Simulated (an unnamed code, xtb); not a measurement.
System: CH$_{3}$N, net charge 0, singlet state. 
Coordinates optimised at B3LYP-D3(BJ)/def2-TZVP (unnamed code):
SMILES: C=N
```xyz
5

C     -0.5561     0.1803     0.0310
N      0.6007    -0.3213    -0.0448
H     -1.4210    -0.4825    -0.0049
H     -0.7700     1.2493     0.1322
H      1.3223     0.4006     0.0002
```

Harmonic wavenumbers from GFN2-xTB (xtb, at its own minimum), cm⁻¹: 1008, 1020, 1099, 1308, 1437, 1749, 2870, 3040, 3307.

Give the harmonic wavenumbers at B3LYP-D3(BJ)/def2-TZVP (unnamed code, finite differences of forces, unscaled).

1075, 1102, 1167, 1370, 1494, 1714, 3015, 3111, 3419 cm⁻¹. Zero-point energy 25.0 kcal/mol.

From these and the geometry, give the ideal-gas thermochemistry at 298.15 K and 1 atm (rigid rotor, harmonic oscillator).

Point group Cs, rotational symmetry number 1. Rotational constants 198.9, 35.06, 29.81 GHz. S(trans) 36.03, S(rot) 17.99, S(vib) 0.22, S(elec, spin only) 0.00, S 54.2 cal/(mol K). H(298) - H(0) 2.42 kcal/mol; G - E(el) 11.2 kcal/mol.
